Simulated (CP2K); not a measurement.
# CHF2N (SMILES N=C(F)F) at MNDOD

What is the energy difference between two shapes of CHF2N at MNDOD? 

The results are computed with CP2K 2026.2.

3 further runs of the same task are left out: 1 that didn't finish, 2 set aside as unsound or not needed.

### 1 The structure to begin with

CHF2N has 5 atoms, charge 0, and is taken as a singlet. SMILES: `N=C(F)F`. The coordinates come from a GFN2-xTB relaxation.

Bond lengths: N1–C2 1.225 Å, C2–F3 1.306 Å, C2–F4 1.338 Å, N1–H5 1.010 Å. Angles: N1–C2–F3 123.5°, N1–C2–F4 128.7°, F3–C2–F4 107.8°, C2–N1–H5 117.9°.

### 2 Energy and forces at MNDOD

Contents of calc.inp:

```
&GLOBAL
    PROJECT_NAME calc
    RUN_TYPE ENERGY_FORCE
    PRINT_LEVEL MEDIUM
&END GLOBAL

&FORCE_EVAL
    METHOD QUICKSTEP
    &DFT
        CHARGE 0
        MULTIPLICITY 1
        &QS
            METHOD MNDOD
            EPS_DEFAULT 1.0E-10
            &SE
                &COULOMB
                    CUTOFF [angstrom] 50
                    RC_RANGE [angstrom] 0
                &END COULOMB
                &EXCHANGE
                    CUTOFF [angstrom] 50
                    RC_RANGE [angstrom] 0
                &END EXCHANGE
            &END SE
        &END QS
        &POISSON
            PERIODIC NONE
            POISSON_SOLVER ANALYTIC
        &END POISSON
        ! self-consistent field
        &SCF
            SCF_GUESS ATOMIC
            EPS_SCF 1.0E-06
            MAX_SCF 150
            &DIAGONALIZATION
                ALGORITHM STANDARD
            &END DIAGONALIZATION
            &MIXING
                METHOD DIRECT_P_MIXING
                ALPHA 0.4
            &END MIXING
        &END SCF
        &PRINT
            &MOMENTS
                PERIODIC F
                REFERENCE COM
                MAX_MOMENT 1
            &END MOMENTS
            &MO ON
                ENERGIES T
                OCCUPATION_NUMBERS T
                NDIGITS 6
                &EACH
                    QS_SCF 0
                &END EACH
                ADD_LAST NUMERIC
            &END MO
            &HIRSHFELD OFF
            &END HIRSHFELD
        &END PRINT
    &END DFT
    ! structure
    &SUBSYS
        &CELL
            ABC [angstrom] 13.2 14.5 13.8
            PERIODIC NONE
        &END CELL
        &COORD
            N      0.097160     0.958450     0.084410
            C      0.095300    -0.264940     0.155700
            F      0.707370    -0.932480     1.096540
            F     -0.493900    -1.148890    -0.657270
            H     -0.405920     1.387850    -0.679380
        &END COORD
        &TOPOLOGY
            &CENTER_COORDINATES
            &END CENTER_COORDINATES
        &END TOPOLOGY
    &END SUBSYS
    ! extra output
    &PRINT
        &FORCES ON
        &END FORCES
    &END PRINT
&END FORCE_EVAL
```

Command:

```
$ OMP_NUM_THREADS=1 cp2k.psmp -i calc.inp > calc.out 2>&1
```

What it wrote:

```text
CP2K| version string:                                       CP2K version 2026.2
[...]
 GLOBAL| Method name                                                        CP2K
[...]
 GLOBAL| Run type                                                   ENERGY_FORCE
[...]
                             - Atoms:                                          5
[...]
                             - Spherical basis functions:                     17
[...]
 Number of electrons:                                                         24
[...]
     1 P_Mix/Diag. 0.40E+00    0.0     0.70958176       -43.1629194159 -4.32E+01
[...]
    16 DIIS/Diag.  0.20E-06    0.0     0.00000029       -48.0655557621 -2.32E-11
  *** SCF run converged in    16 steps ***
  Core-core repulsion energy [eV]:                           1558.60718583982907
  Core Hamiltonian energy [eV]:                             -2190.03274578205173
  Two-electron integral energy [eV]:                        -1353.00945635891776
  Electronic energy [eV]:                                   -2866.53747396151084
  Total energy [eV]:                                        -1307.93028812168154
  Atomic reference energy [eV]:                              1304.54893168558715
  Heat of formation [kcal/mol]:                               -77.97593800927287
[...]
 SE_DIPOLE| Moment [Debye]          0.79807800      -0.59153136       1.20744744
 SE_DIPOLE| Derivative [a.u.]       0.00000000       0.00000000       0.00000000
 ENERGY| Total FORCE_EVAL ( QS ) energy [hartree]            -48.065555762117611
 FORCES| Atomic forces [hartree/bohr]
 FORCES|   Atom     x               y               z               |f|
 FORCES|      1 -2.79901689E-03  1.25604524E-01 -1.15801566E-02   1.26168264E-01
 FORCES|      2 -1.36563084E-02 -1.22738112E-01 -1.26154228E-02   1.24138180E-01
 FORCES|      3  1.40447539E-02 -7.83760813E-03  2.10592474E-02   2.64985870E-02
 FORCES|      4 -5.01988465E-04  5.53459654E-03 -1.05804105E-03   5.65713728E-03
 FORCES|      5  2.91255989E-03 -5.63400215E-04  4.19437299E-03   5.13743027E-03
 FORCES| Sum     0.00000000E+00  0.00000000E+00 -1.11022302E-16
 FORCES| Total atomic force                                       1.11022302E-16
[...]
```

It took 0.26 s on 1 thread of Arm Neoverse V1, shared host.

### 3 The distorted shape, same level

Contents of molecule.inp:

```
&GLOBAL
    PROJECT_NAME molecule
    RUN_TYPE ENERGY_FORCE
    PRINT_LEVEL MEDIUM
&END GLOBAL

&FORCE_EVAL
    METHOD QUICKSTEP
    &DFT
        &QS
            METHOD MNDOD
            EPS_DEFAULT 1.0E-10
            &SE
                &COULOMB
                    CUTOFF [angstrom] 50
                    RC_RANGE [angstrom] 0
                &END COULOMB
                &EXCHANGE
                    CUTOFF [angstrom] 50
                    RC_RANGE [angstrom] 0
                &END EXCHANGE
            &END SE
        &END QS
        &POISSON
            PERIODIC NONE
            POISSON_SOLVER ANALYTIC
        &END POISSON
        &SCF
            SCF_GUESS ATOMIC
            EPS_SCF 1.0E-06
            MAX_SCF 150
            &DIAGONALIZATION
                ALGORITHM STANDARD
            &END DIAGONALIZATION
            &MIXING
                METHOD DIRECT_P_MIXING
                ALPHA 0.4
            &END MIXING
        &END SCF
        &PRINT
            &MOMENTS
                PERIODIC F
                REFERENCE COM
                MAX_MOMENT 1
            &END MOMENTS
            &MO ON
                ENERGIES T
                OCCUPATION_NUMBERS T
                NDIGITS 6
                &EACH
                    QS_SCF 0
                &END EACH
                ADD_LAST NUMERIC
            &END MO
            &HIRSHFELD OFF
            &END HIRSHFELD
        &END PRINT
    &END DFT
    &SUBSYS
        &CELL
            ABC 13 14.4 13.9
            PERIODIC NONE
        &END CELL
        &COORD
            N      0.138225     0.861526     0.011814
            C      0.167892    -0.228322     0.241621
            F      0.639820    -0.823254     1.107662
            F     -0.335079    -0.986815    -0.539361
            H     -0.351670     1.402030    -0.765015
        &END COORD
        &TOPOLOGY
            &CENTER_COORDINATES
            &END CENTER_COORDINATES
        &END TOPOLOGY
    &END SUBSYS
    &PRINT
        &FORCES ON
        &END FORCES
    &END PRINT
&END FORCE_EVAL
```

Command:

```
$ OMP_NUM_THREADS=1 cp2k.psmp -i molecule.inp -o molecule.out
```

What it wrote:

```text
CP2K| version string:                                       CP2K version 2026.2
[...]
 GLOBAL| Method name                                                        CP2K
[...]
 GLOBAL| Run type                                                   ENERGY_FORCE
[...]
                             - Atoms:                                          5
[...]
                             - Spherical basis functions:                     17
[...]
 Number of electrons:                                                         24
[...]
     1 P_Mix/Diag. 0.40E+00    0.0     0.66889360       -42.4853718441 -4.25E+01
[...]
    17 DIIS/Diag.  0.15E-06    0.0     0.00000034       -47.8813086736 -5.51E-12
  *** SCF run converged in    17 steps ***
  Core-core repulsion energy [eV]:                           1692.10964224249892
  Core Hamiltonian energy [eV]:                             -2207.32989287855708
  Two-electron integral energy [eV]:                        -1575.39283846866920
  Electronic energy [eV]:                                   -2995.02631211289190
  Total energy [eV]:                                        -1302.91666987039275
  Atomic reference energy [eV]:                              1304.54893168558715
  Heat of formation [kcal/mol]:                                37.64085464575221
[...]
 SE_DIPOLE| Moment [Debye]          0.68036412      -0.15012123       0.86747724
 SE_DIPOLE| Derivative [a.u.]       0.00000000       0.00000000       0.00000000
 ENERGY| Total FORCE_EVAL ( QS ) energy [hartree]            -47.881308673556362
 FORCES| Atomic forces [hartree/bohr]
 FORCES|   Atom     x               y               z               |f|
 FORCES|      1 -1.46176457E-02  5.38982589E-01 -9.17612964E-02   5.46933307E-01
 FORCES|      2 -4.94943733E-02 -3.37703643E-02 -6.66472937E-02   8.96213828E-02
 FORCES|      3  2.06677707E-01 -2.13188073E-01  3.74832385E-01   4.78188400E-01
 FORCES|      4 -1.68308266E-01 -2.64316112E-01 -2.51870271E-01   4.02031483E-01
 FORCES|      5  2.57425780E-02 -2.77080393E-02  3.54464770E-02   5.18350123E-02
 FORCES| Sum     2.77555756E-17  6.66133815E-16 -3.33066907E-16
 FORCES| Total atomic force                                       7.45277261E-16
[...]
```

Wall time 0.26 s (1 thread of Arm Neoverse V1, shared host).

### 4 What came out

Level: MNDOD.

| quantity | value |
| --- | --- |
| first shape: total energy | -48.06556 Eh |
| first shape: dipole moment | 1.56 D |
| first shape: HOMO energy | -12.79 eV |
| first shape: heat of formation at this unrelaxed shape | -78.0 kcal/mol |
| first shape: largest force on an atom | 6.488 eV/Å |
| distorted shape: total energy | -47.88131 Eh |
| distorted shape: dipole moment | 1.11 D |
| distorted shape: HOMO energy | -11.95 eV |
| distorted shape: heat of formation at this unrelaxed shape | 37.6 kcal/mol |
| distorted shape: largest force on an atom | 28.124 eV/Å |
| energy change with the atoms displaced | 5.014 eV |

With the atoms displaced the energy rises by 5.01 eV (116 kcal/mol). The first shape isn't relaxed at this level, so the change isn't measured from a minimum. 
